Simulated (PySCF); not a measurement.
PySCF input:

```python
from pyscf import gto, scf, dft

mol = gto.M(
    atom='''
    C     0.00313871    0.00322016    0.46466816
    C     0.00177110    1.41418985   -0.05949539
    H    -0.00580762    1.46685517   -1.19524775
    H    -0.87855294    1.98317546    0.26908926
    H     0.88819067    1.98046155    0.25717418
    C     1.22363514   -0.70949310   -0.05303159
    H     1.26834455   -0.74770811   -1.18850734
    H     2.15786680   -0.22632205    0.26389091
    H     1.27221630   -1.75500801    0.28046707
    C    -1.22641294   -0.70572957   -0.03650824
    H    -1.28655024   -0.74378352   -1.17127689
    H    -1.27370326   -1.75109721    0.29763699
    H    -2.15479637   -0.21969735    0.29297591
    ''',
    basis='def2-tzvpd',
    charge=-1,
    spin=0,
    verbose=4,
)

mf = dft.RKS(mol, xc='m062x').density_fit(auxbasis='def2-universal-jkfit')
mf.grids.level = 4
mf.conv_tol = 1e-9
mf.max_cycle = 100
mf.max_memory = 1500
mf.kernel()
if not mf.converged:
    mf = mf.newton()
    mf.kernel(mf.make_rdm1())
mf.analyze()
```

Q: What final total energy does it print?

A: -157.75014 Eh (M06-2X/def2-TZVPD).

It need not be the lowest isomer of its formula. Whether it binds its extra electron was not tested at this geometry.
